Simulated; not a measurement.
The pair A = C2H2 (SMILES C#C) (first 4 atoms), B = C2H2 (SMILES C#C); geometry from B3LYP-D3(BJ)/def2-TZVP.
(charge 0, multiplicity 1):
| atom | x (Å) | y (Å) | z (Å) |
|---|---|---|---|
| C | 0.7375 | -0.1307 | -0.6673 |
| C | -0.4347 | 0.0978 | -0.7500 |
| H | 1.7786 | -0.3337 | -0.5954 |
| H | -1.4755 | 0.3007 | -0.8253 |
| C | -0.1094 | 0.0111 | 3.0131 |
| C | -0.1944 | 0.0196 | 4.2076 |
| H | -0.0340 | 0.0034 | 1.9506 |
| H | -0.2697 | 0.0269 | 5.2674 |

Correlated levels freeze the cores. MP2 and its Hartree–Fock in aug-cc-pVQZ, aug-cc-pVTZ are density fitted.

Run with an electronic-structure code. Each number belongs to the level named beside it.

The counterpoise-corrected interaction energy is E(AB) − E(A in the pair's basis) − E(B in the pair's basis). Total energies (hartree):

| level | AB | A in the pair's basis | B in the pair's basis |
|---|---|---|---|
| HF/aug-cc-pVTZ | -153.7019705 | -76.8506678 | -76.8506311 |
| MP2/aug-cc-pVTZ | -154.3301795 | -77.1638998 | -77.1638376 |
| HF/aug-cc-pVQZ | -153.7106953 | -76.8550388 | -76.8549810 |
| MP2/aug-cc-pVQZ | -154.3734316 | -77.1854832 | -77.1854200 |
| MP2/aug-cc-pVDZ | -154.1849656 | -77.0916456 | -77.0912612 |
| CCSD(T)/aug-cc-pVDZ | -154.2415942 | -77.1201013 | -77.1196521 |

Problem. Work out the counterpoise-corrected interaction energy at the basis-set limit: extrapolate the MP2 correlation part as X⁻³, take Hartree–Fock from the larger set, and add the CCSD(T) − MP2 difference of aug-cc-pVDZ.

Solution. 
1. Differences (1 hartree = 627.509 kcal/mol): HF/aug-cc-pVTZ -0.421; MP2/aug-cc-pVTZ -1.532; HF/aug-cc-pVQZ -0.424; MP2/aug-cc-pVQZ -1.587; MP2/aug-cc-pVDZ -1.292; CCSD(T)/aug-cc-pVDZ -1.155.
2. Correlation parts, MP2 less HF: -1.111 in aug-cc-pVTZ (X = 3), -1.163 in aug-cc-pVQZ (X = 4).
3. Limit (4³·(-1.163) − 3³·(-1.111))/(4³ − 3³) = -1.200; with HF/aug-cc-pVQZ it gives -1.624.
4. CCSD(T) less MP2 in aug-cc-pVDZ: 0.137.
Result: -1.49 kcal/mol, against -1.53 at MP2/aug-cc-pVTZ. It is an estimate of this method's limit, not of the exact value.
